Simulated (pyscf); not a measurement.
# Concerted two-bond exchange: `[F][CH2][F]` + `[CH3]` [doublet] → `[FH]` + `[CH3][CH][F]` [doublet]

Gas phase, doublet surface, charge 0. Bonds broken: F1–C2, C2–H5. Bonds formed: F1–H5, C2–C6. Structures and frequencies: ωB97X-D3(BJ)/def2-SVP in PySCF.

Transition state (Å):

```xyz
9

F     -0.5060     0.6196    -1.8951
C     -0.2332     0.4137    -0.2235
F      0.9692     1.0006    -0.1282
H     -1.1035     1.0757    -0.1220
H     -0.2306    -0.6545    -0.4783
C     -0.4648    -0.0647     1.5288
H     -1.4357    -0.5704     1.5989
H      0.3843    -0.7222     1.7506
H     -0.4273     0.8818     2.0814
```

One imaginary mode, 1118i cm⁻¹; descent along it reached the two sides named, in the forms told below.

```
bond   change  reactant side (Å)  saddle  product side
-----  ------  -----------------  ------  ------------
F1–C2  breaks              1.351   1.706           2.8
C2–H5  breaks              1.104   1.098         2.030
F1–H5   forms              2.006   1.925         0.934
C2–C6   forms                3.4   1.831         1.486
```

Electronic energies relative to the separated reactants (kJ/mol):

```json
[
 {"level": "ωB97X-D3(BJ)/def2-TZVP", "barrier": "198.2", "reaction energy": "-38.1", "reverse barrier": "236.3"},
 {"level": "PBE/def2-TZVP", "barrier": "152.5", "reaction energy": "-42.1", "reverse barrier": "194.6"},
 {"level": "r²SCAN/def2-TZVP", "barrier": "176.0", "reaction energy": "-33.2", "reverse barrier": "209.2"},
 {"level": "B3LYP-D3(BJ)/def2-TZVP", "barrier": "183.5", "reaction energy": "-36.1", "reverse barrier": "219.6"},
 {"level": "PBE0-D3(BJ)/def2-TZVP", "barrier": "185.4", "reaction energy": "-41.9", "reverse barrier": "227.3"},
 {"level": "M06-2X/def2-TZVP", "barrier": "207.4", "reaction energy": "-35.6", "reverse barrier": "243.0"},
 {"level": "ωB97M-D3(BJ)/def2-TZVP", "barrier": "198.5", "reaction energy": "-37.2", "reverse barrier": "235.7"},
 {"level": "HF/def2-TZVP", "barrier": "313.7", "reaction energy": "-11.1", "reverse barrier": "324.8"}
]
```

With ωB97M-D3(BJ)/def2-TZVP energies and thermal terms (ideal gas, 1 atm, RRHO with modes under 100 cm⁻¹ raised to 100, one conformer, R ln 2 for chiral ones without a mode under 150 cm⁻¹), in kJ/mol:

```json
[
 {"T (K)": "298", "ΔH‡": "202.3", "ΔG‡": "242.2", "ΔH": "-35.5", "ΔG": "-38.3"},
 {"T (K)": "600", "ΔH‡": "203.2", "ΔG‡": "282.5", "ΔH": "-33.4", "ΔG": "-42.0"},
 {"T (K)": "900", "ΔH‡": "205.4", "ΔG‡": "321.8", "ΔH": "-31.6", "ΔG": "-46.8"},
 {"T (K)": "1200", "ΔH‡": "207.8", "ΔG‡": "360.2", "ΔH": "-30.1", "ΔG": "-52.1"}
]
```

On the product side the descent ends in a complex (not fully relaxed), 18.9 kJ/mol under the separated species and 255.2 kJ/mol under the saddle at ωB97X-D3(BJ)/def2-TZVP. This saddle turned up in a search for another step; its sides and bond changes are read from the two ends of the descent. One saddle was located; it need not be the lowest between these sides.
